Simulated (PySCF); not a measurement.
Compound: C4H7N2 (doublet state).
Geometry (GFN2-xTB, Å), atoms numbered from 1 in this order:
```
atom  x, y, z in Å
C1    -2.3341   -0.8397    0.1484
C2    -1.3434    0.1324    0.2144
N3    -1.6661    1.3606    0.5189
C4     0.0544   -0.2669   -0.0666
N5     0.9713    0.5924   -0.0117
C6     2.3261    0.2469   -0.2745
H7    -3.3542   -0.5689    0.3484
H8    -2.1073   -1.8611   -0.0990
H9    -0.8512    1.9718    0.5339
H10    0.2305   -1.3242   -0.3170
H11    2.9158    0.4949    0.6093
H12    2.4715   -0.8120   -0.5295
H13    2.6823    0.8743   -1.0926
```

The hyperfine couplings belong to this conformer and change with its torsions.

The species is `[H]/N=C([CH2])\C=N\C` [radical].

Method: UKS B3LYP, pcH-1 on C H N, non-relativistic, mean-field spin-orbit, GIAO (PySCF 2.14.0). The structure is a single GFN2-xTB conformer in the gas phase; no vibrational or solvent corrections. A GFN2-xTB geometry isn't a minimum of the functional, and hyperfine couplings can be far from their values at a DFT geometry. No stability test was run, so a lower SCF solution isn't excluded. ⟨S²⟩ is 0.785 where a pure state has 0.75.

The Mulliken spin populations are largest on C1 (+0.76), N3 (+0.58) and C2 (-0.23). The angles at C1 add up to 360.0°, so it is planar; its axial dipolar tensor and the negative couplings of its protons fit spin in a p orbital normal to that plane.

Problem. McConnell's relation a(H) = Q·ρ ties the coupling of a proton on a planar π carbon to the spin population of that carbon. What Q do the computed values give?

Solution. 
```csv
H,C,ρ(C),a(H) (G),a/ρ (G)
H7,C1,+0.756,-16.02,-21.2
H8,C1,+0.756,-16.35,-21.6
```

These protons share one ρ (within 0.01), so their mean ratio, Q = -21.4 G, is no test of linearity. In every row coupling and population have opposite signs.

Couplings in gauss use g_iso = 2.0035.

Time: 32 s (grids of density and orbitals included); peak memory 0.76 GiB. Hardware: one thread of an Arm Neoverse V2 (shared host).
